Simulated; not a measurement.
Program: an electronic-structure code. Geometries: PBE0-D4/def2-TZVP. ΔE: electronic, gas phase. CCSD(T)/CBS is the MP2 limit (def2-TZVPP, def2-QZVPP) plus CCSD(T) − MP2 in def2-TZVPP, frozen cores. This one scheme is used for every species. DFT in def2-TZVPP. B3LYP here is the variant with VWN-RPA as its local correlation; programs differ in this. HSE06 is defined as in plane-wave codes. Each species was taken in one conformer, which may not be the lowest.

Consider the formal exchange of groups at a C–N bond: `C=NC(N)(O)F` + CH₄ → `C=NC(C)(O)F` + NH₃.

Question: Is it downhill or uphill in electronic energy at CCSD(T)/CBS, and by how much? (Estimate.)

Answer: The calculation gave: Nearly level: ΔE = +1.5 kJ/mol.

Question: What do these levels give: B3LYP-D4, r2SCANh-D4, BHLYP-D4, BLYP, HSE06, BHLYP, LC-ωPBE, HF/def2-SVP, CCSD/def2-SVP, CCSD(T)/def2-SVP, CCSD/def2-TZVPP, HF/def2-QZVPP? (An estimate is asked.)

Answer: Computed: B3LYP-D4 8.1, r2SCANh-D4 9.9, BHLYP-D4 8.3, BLYP 9.4, HSE06 9.5, BHLYP 9.1, LC-ωPBE 8.3, HF/def2-SVP 23.7, CCSD/def2-SVP 19.2, CCSD(T)/def2-SVP 19.5, CCSD/def2-TZVPP 5.0, HF/def2-QZVPP 9.4 kJ/mol.

Question: What do rigid-rotor, harmonic-oscillator terms from PBE0-D4/def2-TZVP frequencies (298.15 K, 1 bar) make of the CCSD(T)/CBS value? (An estimate is asked.)

Answer: the program gave: ΔZPE = +0.2 kJ/mol, ΔH = +2.5 kJ/mol, ΔS = 11 J/(mol·K), ΔG = -0.8 kJ/mol.

Largest T1 diagnostic among the species: 0.012.

In def2-TZVPP, CCSD(T) changes the Hartree–Fock value by −5.3 kJ/mol (the triples alone add +0.2 kJ/mol) and MP2 changes it by −6.8 kJ/mol. At CCSD(T), def2-SVP lies +18.0 kJ/mol from the extrapolated value and def2-TZVPP +3.7 kJ/mol.

Wall-clock times of runs on species here (4 to 12 atoms): PBE0-D4/def2-TZVPP single point (4 runs), 0.25 to 3.3 s each; r2SCANh-D4/def2-TZVPP single point (4 runs), 0.7 to 6 s each; PBE0-D4/def2-TZVP relaxation (4 runs), 0.85 to 56 s each; CCSD(T)/def2-TZVPP single point (4 runs), 0.55 s to 5.2 min each. They ran on 2 to 4 threads of AMD EPYC 7R13 (where recorded). Some hosts were shared, so the times are rough. The program was a development build.
